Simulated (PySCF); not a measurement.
The vertical singlet excitations below were computed for one of the candidates. Theory: TDDFT CAM-B3LYP/def2-SVPD, vertical, gas phase, core orbitals frozen in the response (PySCF 2.14.0, density-fitted response routines). Geometries: GFN2-xTB, one conformer each.

```tsv
state	ν̃ (cm⁻¹)	f	main configurations (H = HOMO, L = LUMO)
S1	38800	0.0001	H→L (82%)
S2	49860	0.032	H→L+2 (84%), H→L+1 (10%)
S3	51590	0.019	H→L+1 (68%), H→L (10%), H→L+2 (9%)
S4	56950	0.061	H→L+3 (89%), H→L+5 (10%)
S5	58020	0.0001	H→L+4 (74%), H→L+1 (9%)
S6	59220	0.062	H-1→L (82%)
S7	63730	0.064	H-2→L (68%)
S8	64620	0.025	H→L+5 (49%), H-1→L+1 (30%)
```

Triplets computed (Tamm–Dancoff): 4.41, 5.57, 6.01 eV.

Task: Which candidate is it? All have the formula C4H8S.
A. `CC1(C)CS1`
B. `C(/SC)=C\C`
C. `CSC1CC1`

Result: A. Its S1, at 4.81 eV, is the lowest among the candidates; the nearest of the others has S1 at 5.35 eV. S1 is HOMO→LUMO (82%). Löwdin shares by element: HOMO sulfur 75%, carbon 15% or more; LUMO sulfur 50%, carbon 24% or more, hydrogen 5% or more (atoms not listed hold the other 20%). At the same level the other candidates give, for their lowest levels:
- `C/C=C/SC`: 5.35 eV (f 0.000); 5.82 eV (f 0.007); 5.93 eV (f 0.334); 6.07 eV (f 0.011); 6.68 eV (f 0.000); T1 3.95 eV; HOMO -7.21, LUMO 1.23 eV
- `CSC1CC1`: 5.43 eV (f 0.001); 6.25 eV (f 0.033); 6.48 eV (f 0.012); 6.70 eV (f 0.029); 7.27 eV (f 0.006); T1 5.00 eV; HOMO -7.64, LUMO 1.27 eV

Run times: 3 timed runs behind this (TDDFT CAM-B3LYP/def2-SVPD; inputs of 13 atoms) took 19 to 22 s of wall time each, on one thread (processor not recorded).
